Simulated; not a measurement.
We consider hcp Co, described by PBE (PAW).

Numerical settings: plane-wave cutoff 500 eV, 22×22×1 k mesh (along the axes of the cell as run), Fermi–Dirac smearing 0.1 eV, scalar-relativistic PAW data made under PBE.

What does this level give for the surface energy of the (10-11) face and work function of the (10-11) face?


- surface energy of the (10-11) face: 2.90 J/m²
- work function of the (10-11) face: 4.07 eV

The slab of 16 atoms is relaxed and unreconstructed.

Static lattice: no zero-point or thermal effects.

The result took around 8 core-hours (rough).
